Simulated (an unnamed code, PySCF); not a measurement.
## Smallest direct gap on the k points sampled of zinc-blende AlN (metastable phase) at several levels of theory

No measured gap is given here.

```tsv
level (code)	value (eV)	cell (Å³/atom)
LDA (unnamed code)	4.16	10.50
PBE (unnamed code)	4.11	10.50
PBEsol-D3(BJ) (unnamed code)	4.21	10.31
r²SCAN-D4 (unnamed code)	4.92	10.35
r²SCANh (unnamed code)	[?]	10.50
Hartree–Fock (unnamed code)	13.42	10.50
QSGW@PBE (PySCF)	[?]	10.50
```

Q: Some entries are withheld; supply them.

A: 
- r²SCANh (unnamed code), value (eV): 5.51
- QSGW@PBE (PySCF), value (eV): 6.77 ± 0.1

At these levels the smallest gap is indirect and lower: LDA 3.24, PBE 3.32, PBEsol-D3(BJ) 3.20, r²SCAN-D4 3.95, r²SCANh 4.63, Hartree–Fock 12.04, QSGW@PBE 6.10 eV. Computed values are for a static lattice.  A ± on a computed value is a rough bar: the spread of its extrapolation, a floor set from checks against published values, or a statistical error. Values are at the measured cell; PBEsol-D3(BJ) at the level's own relaxed cell; r²SCAN-D4 at the level's own relaxed cell. Cutoffs and k meshes differ between the levels. The unnamed code's density-functional and Hartree–Fock values are scalar-relativistic unless marked +SOC, with PAW data made under PBE.
